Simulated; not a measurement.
Input file:

```yaml
crystal:
  periodic: [false, false, false]
  atoms:
    - {symbol: P, position_ang: [0.000000, -0.067737, -0.007121]}
    - {symbol: H, position_ang: [0.000000, 0.927658, -1.032677]}
    - {symbol: H, position_ang: [0.000000, 1.153880, 1.251516]}
basis:
  gaussian: {orbitals: cc-pVDZ}
total_charge: 1
magnetization: {spin_polarized: true, initial_magnetization: 0}
hamiltonian: {xc: {name: PBE}}
output: {orbitals: {seedname: orbitals}}
```

```sh
$ dft run in.yaml --threads 1 --pin off --events-out ev --progress --plain --max-ram 2393MiB
```

Output:

```
283 factors; integrals over basis functions are off by at most 1.2e-3 eV
mean field evaluation 1: about -9304.3777 eV, gradient 8.5e0 eV
mean field evaluation 2: about -9304.6444 eV, gradient 6.2e0 eV
mean field evaluation 4: about -9304.9754 eV, gradient 3.2e-1 eV
mean field evaluation 8: about -9304.9739 eV, gradient 2.7e-3 eV
mean field evaluation 16: about -9304.9739 eV, gradient 3.2e-6 eV
mean field evaluation 32: about -9304.4838 eV, gradient 3.1e0 eV
mean field -9304.97388310 eV, -341.9514830662 hartree, gradient 8.4e-7 eV, S^2 0.000000; 4 other end points of the search recorded, 0 dependent functions left out
reference -9304.97390531 eV, -341.9514838823 hartree; 8, 8 occupied and 20, 20 virtual orbitals, 283 factors
Total energy: -9304.97390531 eV, -341.9514838823 hartree
```

Ran on 1 thread of Arm Neoverse V2, shared host: 0.87 s wall, 0.07 GiB peak host memory.
